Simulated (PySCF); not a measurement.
Spectra and structures to be paired. Theory: PySCF, TDDFT CAM-B3LYP/aug-cc-pVTZ, vertical, gas phase, core orbitals frozen in the response. Geometries: PBE0-D3(BJ)/def2-TZVP; one conformer of each isolated species. Triplets are in the Tamm–Dancoff approximation.

A. `C#CCCC`
B. `C1CC12CC2`
C. `C=C1CCC1`

Lowest singlet levels (six at most, fewer where fewer were computed) with oscillator strengths:

1. 173 nm (f 0.008); 166 nm (f 0.000 summed over 2 states); 164 nm (f 0.001); 164 nm (f 0.097 summed over 2 states); 159 nm (f 0.000); 158 nm (f 0.000); T1 7.07 eV
2. 200 nm (f 0.014); 194 nm (f 0.191); 183 nm (f 0.006); 180 nm (f 0.000); 170 nm (f 0.000); 167 nm (f 0.033); T1 4.20 eV
3. 190 nm (f 0.000); 184 nm (f 0.007); 184 nm (f 0.000); 179 nm (f 0.031); 178 nm (f 0.028); 165 nm (f 0.008); T1 5.46 eV

Task: Match each spectrum to its molecule.

Result: 1 = B, 2 = C, 3 = A.
- A: S1 at 6.53 eV, HOMO→LUMO+8 (30%), HOMO-1→LUMO+10 (12%); Löwdin shares by element: HOMO (one of a set within 0.03 eV) carbon 88% or more, hydrogen 5% or more; LUMO hydrogen 60% or more (atoms not listed hold the other 40%); HOMO -9.04 and LUMO 0.26 eV; point group Cs, 2 of its 6 listed states under f = 0.0005.
- B: S1 at 7.15 eV, HOMO→LUMO (88%); Löwdin shares by element: HOMO carbon 67% or more (atoms not listed hold the other 33%); LUMO hydrogen 46% or more (atoms not listed hold the other 54%); HOMO -9.14 and LUMO 0.37 eV; point group D2d, 4 of its 8 listed states under f = 0.0005.
- C: S1 at 6.21 eV, HOMO→LUMO (70%), HOMO→LUMO+2 (18%); Löwdin shares by element: HOMO carbon 80% or more (atoms not listed hold the other 20%); LUMO hydrogen 56% or more (atoms not listed hold the other 44%); HOMO -8.34 and LUMO 0.31 eV; point group Cs, 2 of its 6 listed states under f = 0.0005.

Without π bonds the low states are Rydberg-like; a valence basis with one diffuse set may place them up to an eV too high.

Cost: 3 timed runs behind this (TDDFT CAM-B3LYP/aug-cc-pVTZ; inputs of 13 atoms) needed 94 s to 2.1 min of wall time each, on 2 threads of Intel Xeon at 2.5 GHz or Intel Xeon at 2.7 GHz. The hosts were shared with other jobs, which can slow a run.
